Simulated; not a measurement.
Input file:

```yaml
crystal:
  periodic: [false, false, false]
  atoms:
    - {symbol: Al, position_ang: [0.000000, 0.000000, 1.379000]}
    - {symbol: Al, position_ang: [0.000000, 0.000000, -1.379000]}
    - {symbol: H, position_ang: [0.000000, 0.000000, 2.953543]}
    - {symbol: H, position_ang: [0.000000, 0.000000, -2.953543]}
basis:
  gaussian: {orbitals: def2-mTZVP}
magnetization: {spin_polarized: false, initial_magnetization: 2}
correlation: {method: ccsd, electrons: outside_noble_gas}
scf: {lower_state_search: full}
```

```sh
$ dft run in.yaml --threads 1 --pin off --events-out ev --progress --plain --max-ram 2393MiB
```

Output:

```
458 factors; integrals over basis functions are off by at most 6.6e-4 eV
mean field evaluation 1: about -13193.0125 eV, gradient 7.5e0 eV
mean field evaluation 2: about -13193.1606 eV, gradient 7.9e0 eV
mean field evaluation 4: about -13193.7780 eV, gradient 6.7e-1 eV
mean field evaluation 8: about -13193.7891 eV, gradient 8.5e-2 eV
mean field evaluation 16: about -13193.8250 eV, gradient 3.4e-1 eV
mean field evaluation 32: about -13194.0860 eV, gradient 7.2e-5 eV
mean field evaluation 64: about -13194.0131 eV, gradient 8.2e-1 eV
mean field evaluation 96: about -13194.0766 eV, gradient 3.9e-1 eV
mean field evaluation 128: about -13173.0888 eV, gradient 6.0e1 eV
mean field evaluation 160: about -13173.0888 eV, gradient 6.0e1 eV
mean field evaluation 192: about -13193.7892 eV, gradient 1.3e-6 eV
mean field evaluation 224: about -13192.8539 eV, gradient 1.4e0 eV
mean field evaluation 256: about -13191.8786 eV, gradient 1.0e1 eV
mean field evaluation 288: about -13192.8865 eV, gradient 6.8e-4 eV
mean field evaluation 320: about -13191.6872 eV, gradient 9.4e-1 eV
mean field evaluation 352: about -13194.0860 eV, gradient 4.4e-2 eV
mean field evaluation 384: about -13192.8865 eV, gradient 2.7e-3 eV
mean field evaluation 416: about -13191.6945 eV, gradient 2.5e-1 eV
mean field evaluation 448: about -13192.6313 eV, gradient 1.3e0 eV
mean field -13194.08601974 eV, -484.8737179527 hartree, gradient 2.1e-6 eV, S^2 2.000000; 18 other end points of the search recorded, 0 dependent functions left out
mean field evaluation 480: about -13194.1931 eV, gradient 1.5e-4 eV
mean field evaluation 512: about -13194.1928 eV, gradient 5.9e-2 eV
mean field evaluation 544: about -13193.2143 eV, gradient 7.1e0 eV
mean field evaluation 576: about -13194.1925 eV, gradient 9.2e-2 eV
determinant -13194.08601974 eV, -484.8737179527 hartree, with singles and doubles -13197.20514540 eV, -484.9883437066 hartree
determinant -13193.78916340 eV, -484.8628086836 hartree, with singles and doubles -13196.76377685 eV, -484.9721237114 hartree
determinant -13192.88647684 eV, -484.8296355643 hartree, with singles and doubles -13195.75043833 eV, -484.9348842078 hartree
determinant -13191.79833517 eV, -484.7896470955 hartree, with singles and doubles -13195.40635943 eV, -484.9222395412 hartree
determinant -13191.69553701 eV, -484.7858693329 hartree, with singles and doubles -13194.87711291 eV, -484.9027900905 hartree
determinant -13194.08601974 eV, -484.8737179527 hartree, with singles and doubles -13197.19978869 eV, -484.9881468509 hartree
determinant -13193.78916340 eV, -484.8628086836 hartree, with singles and doubles -13196.76374539 eV, -484.9721225555 hartree
10 core orbitals not correlated: weight in the atoms' cores, before any rotation towards them, 1.000 or more for the frozen orbitals, at most 0.000 for the correlated occupied ones
reference -13194.08601974 eV, -484.8737179527 hartree; 5, 3 occupied and 35, 37 virtual orbitals, 458 factors
second order -2.31586964 eV of doubles, -0.04081367 eV of singles
cycle   1  -3.11376786 eV  change    1.1e-6 eV  update   1.9e-6
Total energy: -13197.19978761 eV, -484.9881468112 hartree
```

Ran on 1 thread of Arm Neoverse N1, shared host: 9 s wall, 0.12 GiB peak host memory.
